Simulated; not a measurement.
Job for the program: R-CCSD(T)/aug-cc-pV(T+d)Z on CH3F (SMILES CF) with ghost functions, monomers drawn apart or pushed together. Files ending in .json are basis or fitting sets from the Basis Set Exchange.

Input:
```yaml
crystal:
  periodic: [false, false, false]
  atoms:
    - {symbol: C, position_ang: [-0.46761929, -0.55108959, 3.33478300]}
    - {symbol: F, position_ang: [0.07177976, 0.62908965, 2.80265495]}
    - {symbol: H, position_ang: [0.24877846, -0.96043086, 4.04549195]}
    - {symbol: H, position_ang: [-1.40460438, -0.30196971, 3.83069251]}
    - {symbol: H, position_ang: [-0.63944424, -1.24908527, 2.51625461]}
basis:
  gaussian:
    orbitals: aug-cc-pV_T+d_Z.json
    ghost_atoms:
      - {symbol: Cl, position_ang: [0.16520819, 0.05211868, -0.13614396]}
      - {symbol: H, position_ang: [0.21537761, 0.50856112, 1.07035412]}
magnetization: {spin_polarized: false}
correlation: {method: ccsd_t, electrons: outside_noble_gas}
scf: {lower_state_search: off}
```

### Question
Predict the final total energy.

### Answer
-139.5718 hartree (reference determinant -139.0968, T1 diagnostic 0.011).

### Question
How many basis functions does it have, and what does it roughly cost on one machine?

### Answer
239 functions; around 3 core-minutes (rough).
